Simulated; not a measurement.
**Rock-salt PbSe: work function of the (110) face (one termination) by level of theory**

No measured value is used here.

| level (code) | value (eV) |
|---|---|
| PBE | 4.29 |
| PBEsol | 4.33 |
| r²SCAN | 4.25 |

Density-functional levels without +SOC have no spin–orbit coupling. The faces are 1×1, on relaxed slabs of eight atomic layers. At all three levels the layers draw together in pairs right through the slab, so its middle is not bulk-like, and the values belong to this thin, distorted slab rather than to a thick crystal's face. Each level is taken at its own relaxed cell. The program's density-functional and Hartree–Fock values are scalar-relativistic unless marked +SOC, with PAW data made under PBE.

The program is a first-principles code.
